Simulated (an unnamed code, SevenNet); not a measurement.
## Bulk modulus of CaCO3 (R-3c, No. 167) at several levels of theory

No measured value is used here.

```tsv
level (code)	value (GPa)	cell (Å³/atom)
SevenNet-0	69.4	12.69
SevenNet-l3i5	68.5	12.71
LDA (unnamed code)	[?]	11.60
PBE (unnamed code)	[?]	12.67
PBEsol (unnamed code)	76.6	12.15
r²SCAN (unnamed code)	79.2	12.26
```

Complete the blanks.


- LDA (unnamed code), value (GPa): 86.9
- PBE (unnamed code), value (GPa): 70.5

Each level is taken at its own relaxed cell. Cutoffs differ between the levels. The unnamed code's density-functional and Hartree–Fock values are scalar-relativistic unless marked +SOC, with PAW data made under PBE.

Machine-learned potentials (SevenNet-0, SevenNet-l3i5) are trained on DFT data: a solid inside that data is no test of them.
